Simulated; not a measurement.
Input:

```yaml
crystal:
  periodic: [false, false, false]
  atoms:
    - { symbol: C, position_ang: [-0.394, 0.9549, -0.7665] }
    - { symbol: O, position_ang: [0.6529, 0.1385, -0.5225] }
    - { symbol: Si, position_ang: [0.4782, -0.9812, 0.6813] }
    - { symbol: H, position_ang: [-1.2544, 0.4424, -1.0879] }
    - { symbol: H, position_ang: [-0.1669, 1.6584, -1.6206] }
    - { symbol: H, position_ang: [-0.674, 1.6379, 0.0925] }
    - { symbol: H, position_ang: [-0.67987, -1.91611, 0.31005] }
    - { symbol: H, position_ang: [0.20648, -0.34135, 1.91707] }
    - { symbol: H, position_ang: [1.74625, -1.83824, 0.76983] }
basis:
  gaussian: { orbitals: def2-SVP }
hamiltonian:
  xc: pbe
  dispersion: d4
relax:
  f_tol: 0.015
  max_steps: 40
```

Launched with:

```bash
$ dft run input.yaml --threads 1 --pin off --max-ram 2048MiB --backend cpu --events-out ev --progress --plain --runs-dir out
```

Hardware: 1 thread of Arm Neoverse V1 (shared host).

Question: Roughly how long does this run take, and how much memory?

Answer: 14 s, with a peak of 0.13 GiB, for 6 ionic steps.
